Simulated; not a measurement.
bcc Fe was calculated with PBE0 (plane waves, PAW).

Input:

Input:
```yaml
crystal:
  lattice:
    - [-1.4550322464, 1.4550322464, 1.4550322464]
    - [1.4550322464, -1.4550322464, 1.4550322464]
    - [1.4550322464, 1.4550322464, -1.4550322464]
  atoms:
    - { symbol: Fe, position: [0.0, 0.0, 0.0], spin: 2.5 }
basis:
  ecutwfc: 460
  ecutrho_ratio: 4
  xc_grid: 2
kpoints:
  mp_grid: { grid: [16, 16, 16] }
hamiltonian:
  xc: pbe0
  dispersion: none
  pseudopotentials: { kind: paw }
scf:
  occupations: { method: fermi_dirac, width: 0.05 }
  convergence: { dr2_threshold: 0.0000000001 }
output:
  forces: false
  stress: true
  eigenvalues: true
magnetization:
  spin_polarized: true
```

Output (set-up and result lines):

```
WARN output.stress: scf.exx.energy_threshold = 1e-6 eV is looser than the 1e-8 eV advised for a stress under a hybrid functional (1e-8 eV for each atom of the …
Crystal: 1 atoms, lattice volume = 12.322 Å³
Basis set: ecut = 460 eV, 249 PW (Γ), exchange–correlation on 36×36×36 points (8 copies of the dense FFT grid, shifted against one another)
Bands: 14, of which v1, the nominal top of the filled ones, is band 8 counted from 1 (7 counted from 0)
Symmetry: 48 space group operations
Space group: Im-3m (ITA 229), of the structure as read, at distance tolerance 2.3e-5 Å
k-points: 145 of 4096
Initial density: superposition of atomic densities (chi_scale 0.1, normalization cell)
Functional: x = pbe(κ = 0.804, μ = 0.2195149727645171), c = pbe(β = 0.06672455060314922), warm-up for x = 0.75 pbe(κ = 0.804, μ = 0.2195149727645171) + 0.25 exact, c = pbe(β = 0.06672455060314922)
SCF 1 converged in 15 iterations: F = -4480.447800 eV  dr2 = 8.10e-13
Crystal: 1 atoms, lattice volume = 12.322 Å³
Initial density: handed on by an earlier stage of this run
Functional: x = 0.75 pbe(κ = 0.804, μ = 0.2195149727645171) + 0.25 exact, c = pbe(β = 0.06672455060314922)
SCF 2 converged in 8 iterations: F = -4478.866036 eV  dr2 = 5.86e-11
Crystal: 1 atoms, lattice volume = 12.322 Å³
  ...
Crystal: 1 atoms, lattice volume = 12.322 Å³
SCF 5 converged in 7 iterations: F = -4479.188346 eV  dr2 = 3.82e-11
hybrid outer 4: dexx = +3.529e-3 eV, tail = 1.07e-2 eV, magnetization grown 1.0121 times (not accepted), Δε = 3.00e-1 eV (about 5.55e-1 eV left of the loop's levels)
Crystal: 1 atoms, lattice volume = 12.322 Å³
SCF 6 converged in 7 iterations: F = -4479.194932 eV  dr2 = 9.13e-13
hybrid outer 5: dexx = +2.096e-3 eV, tail = 7.92e-3 eV, magnetization grown 1.0073 times (not accepted), Δε = 2.21e-1 eV (about 2.18e-1 eV left of the loop's levels)
Crystal: 1 atoms, lattice volume = 12.322 Å³
SCF 7 converged in 7 iterations: F = -4479.197666 eV  dr2 = 5.47e-13
hybrid outer 6: dexx = +4.504e-4 eV, tail = 1.65e-3 eV, magnetization grown 1.0025 times (not accepted), Δε = 1.94e-1 eV (about 2.77e-1 eV left of the loop's levels)
Crystal: 1 atoms, lattice volume = 12.322 Å³
SCF 8 converged in 6 iterations: F = -4479.198467 eV  dr2 = 2.70e-11
Crystal: 1 atoms, lattice volume = 12.322 Å³
SCF 9 converged in 7 iterations: F = -4479.198915 eV  dr2 = 2.00e-12
Crystal: 1 atoms, lattice volume = 12.322 Å³
SCF 10 converged in 7 iterations: F = -4479.199366 eV  dr2 = 4.88e-12
Crystal: 1 atoms, lattice volume = 12.322 Å³
Crystal: 1 atoms, lattice volume = 12.322 Å³
SCF 12 converged in 10 iterations: F = -4479.199904 eV  dr2 = 5.96e-12
Crystal: 1 atoms, lattice volume = 12.322 Å³
SCF 13 converged in 2 iterations: F = -4479.199904 eV  dr2 = 4.57e-13
Magnetization: 2.8697 μB (9.4349 up, 6.5651 down)
Free energy (F): -4479.199904 eV
Internal energy: -4479.199226 eV  (E = F + TS)
E sigma→0 (E₀):  -4479.199565 eV
Fermi energy:    17.102758 eV
--- Stress (GPa, compression-positive) ---
       -0.080251       0.000000       0.000000
        0.000000      -0.080251       0.000000
        0.000000       0.000000      -0.080251
  P = ⅓ Tr σ = -0.0803 GPa (-0.803 kbar)
```

The PAW data were made under PBE.

Note: the run warned that the count of filled bands differs between k points.
